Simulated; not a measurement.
Breaking the C1–H2 bond in CH4 (SMILES C) (multiplicity 1 held, fragments rigid). Energies count from the point at 1.089 Å.
Geometry at that point (charge 0, multiplicity 1):
```
atom    x (Å)    y (Å)    z (Å)
----  -------  -------  -------
C      0.0000   0.0000   0.0000
H     -0.7100  -0.2734  -0.7794
H      0.1263   1.0818   0.0128
H     -0.3757  -0.3331   0.9665
H      0.9594  -0.4752  -0.2000
```

Restricted levels (R-, RO-) in cc, def2 and unpolarised 6-31G sets keep to the state of the molecule at rest. Unrestricted levels (U-) break spin symmetry where that is lower. Active spaces are followed from a long bond inwards. Full CI gives the lowest state of the spin. Levels need not reach the same state.

Correlated levels freeze the cores.

Codes used: the program with Gaussian orbitals. Values without a source in brackets are computed.

Energies in kJ/mol.

```
R (Å)  U-CCSD/6-31G  R-CCSDT/6-31G  R-CCSDT(Q)/6-31G  FIC-MRCISD+Q on CASSCF(2,2)/6-31G  FCI/6-31G
-----  ------------  -------------  ----------------  ---------------------------------  ---------
0.871           136            136               136                                136        136
0.980            29             29                29                                 29         29
1.089             0              0                 0                                  0          0
1.198            12             12                12                                 12         12
1.307            46             45                45                                 45         45
1.470           113            111               111                                112        111
1.634           183            180               180                                180        180
1.906           288            280               280                                280        280
2.178           366            354               354                                353        353
2.505           420            407               407                                406        406
2.941           444            437               437                                436        437
3.485           449            448               449                                447        448
```

Doubts at one or more of the structures used: a spin-contaminated determinant (U-CCSD/6-31G); T1 above 0.05 (U-CCSD/6-31G, R-CCSDT/6-31G, R-CCSDT(Q)/6-31G); a restricted determinant that unrestricted orbitals would lower (R-CCSDT/6-31G, R-CCSDT(Q)/6-31G); other coupled-cluster roots lie near (R-CCSDT/6-31G, R-CCSDT(Q)/6-31G).
